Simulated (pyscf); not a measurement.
cyclic C₃H₂F₄ (SMILES FC1C(F)C1(F)F) -> F–CH=CH–F + difluorocarbene (F–C:–F) [singlet], a cycloreversion (singlet surface; C–C, C–C broken, none formed). Optimised with ωB97X-D3(BJ)/def2-SVP in PySCF. Energies in kcal/mol from the reactant's lowest minimum found, the ring with its two CHF fluorines trans. The saddle has them cis, and the product is taken as trans-F–CH=CH–F, so ΔE‡ and ΔE don't follow one stereoisomer.

Small-basis levels: PySCF, no dispersion term, spherical d functions. 

**Question.** Quick B3LYP/6-31G* single points give ΔE‡ = 50.4 kcal/mol and ΔE = +43.6 kcal/mol. What does ωB97M-D3(BJ)/def2-TZVP give, and how far is the quick result from it?

**Answer.** ωB97M-D3(BJ)/def2-TZVP gives ΔE‡ = 53.6 kcal/mol and ΔE = +39.8 kcal/mol. B3LYP/6-31G* lies 3.2 kcal/mol under it in the barrier and 3.8 kcal/mol over it in the reaction energy, so on this step it does not hold to within 3.0 kcal/mol. ωB97M-D3(BJ)/def2-TZVP has limits of its own. On the reactant side the descent ends in the cis stereoisomer of the ring, 2.6 kcal/mol over the trans ring used as zero and 54.8 kcal/mol under the saddle at ωB97X-D3(BJ)/def2-TZVP. At ωB97X-D3(BJ)/def2-TZVP the barrier from the zero used here is 57.4 kcal/mol. cyclic C₃H₂F₄ (SMILES FC1C(F)C1(F)F) lies 17.0 kcal/mol over its isomer F–CH=C(F)–CH(F)–F (electronic energy, ωB97M-D3(BJ)). trans-F–CH=CH–F lies 11.0 kcal/mol over its isomer H₂C=C(F)–F (electronic energy, ωB97M-D3(BJ)). One saddle was located; it need not be the lowest between these sides. The saddle's restricted solution, on which the barriers rest, is unstable towards spin polarisation, so biradical character is likely and single-reference numbers are less safe.
